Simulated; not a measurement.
input.yaml

```yaml
crystal:
  periodic: [false, false, false]
  atoms:
    - { symbol: B, position_ang: [0.0, 0.0, 0.0] }
    - { symbol: H, position_ang: [0.0, 0.0, 1.19] }
    - { symbol: O, position_ang: [1.2211, 0.0, -0.705] }
    - { symbol: H, position_ang: [1.5209, -0.9519, -0.8599] }
    - { symbol: H, position_ang: [-1.0305, 0.0, -0.595] }
basis:
  gaussian: { orbitals: def2-TZVP }
hamiltonian:
  xc: b3lyp
relax:
  f_tol: 0.02
  max_steps: 40
```

Run as:

```bash
$ dft run input.yaml --threads 1 --pin off --max-ram 2048MiB --backend cpu --events-out ev --progress --plain --runs-dir out
```

Hardware: 1 thread of Intel(R) Xeon(R) Platinum 8175M CPU @ 2.50GHz (Skylake/Cascade Lake), on a shared host.

Q: Roughly how long does this run take, and how much memory?

A: 18 s, with a peak of 0.13 GiB, for 12 ionic steps.
